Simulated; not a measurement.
**How far each method lies from UCCSDT(Q) for H2Ge–GeH2⁺, doublet**

Geometry: that of the H2Ge–GeH2, singlet, kept fixed.

```xyz
6

Ge   -0.0485    0.0000    1.1324
Ge    0.0485    0.0000   -1.1324
H     0.4756   -1.2575    1.8492
H     0.4756    1.2575    1.8492
H    -0.4756   -1.2575   -1.8492
H    -0.4756    1.2575   -1.8492
```

Basis cc-pVDZ. Only valence electrons are correlated (noble-gas cores and the filled d shells of p-block atoms frozen), which leaves 11 electrons in 46 orbitals. Prefix R: restricted or restricted open-shell reference; prefix U: unrestricted. Active spaces: frontier = (9e, 9o) about the gap. No spin–orbit coupling is included, and no scalar relativity.

Full CI isn't at hand for all of this; UCCSDT(Q) serves as the reference, and is uncertain by about the last step of the cluster series. The frozen core follows each run's orbitals, which can shift R against U totals by a few meV for light atoms and by up to 0.1 eV past Ca.

```
UHF ⟨S²⟩                          : 0.774
T1 diagnostic (RCCSD)             : 0.0167
largest doubles amplitude (RCCSD) : 0.044
T1 diagnostic (UCCSD)             : 0.0171
```

| level | E − E(UCCSDT(Q)) (mEh) | share of correlation (%) | wall time |
| --- | --- | --- | --- |
| UHF | 202.17 | 1.96 | – |
| UMP2 | 47.17 | 77.13 | – |
| UCCSD | 6.47 | 96.86 | – |
| UCCSD(T) | 1.43 | 99.31 | 6.5 s |
| UCCSDT | 0.21 | 99.90 | – |

The correlation energy at UCCSDT(Q), counted from RHF, is -5.612 eV. That run took 61 s on 1 thread of Arm Neoverse V1, shared host.

Run but not shown, since their state or frozen core can't be matched to the reference's or they repeat it: RHF, RMP2, CISD, RCCSD, RCCSD(T), BCCD(T), RCCSDT, RCCSDT(Q), CASSCF (frontier space), NEVPT2 (frontier space), NEVPT4(SD) (frontier space), MRCISD (frontier space), MRCISD+Q (frontier space).

Times hold each run's SCF and search for its determinant on a shared host, so for small cases they say little of a method's own cost; they ran on 1 thread of Arm Neoverse V1.
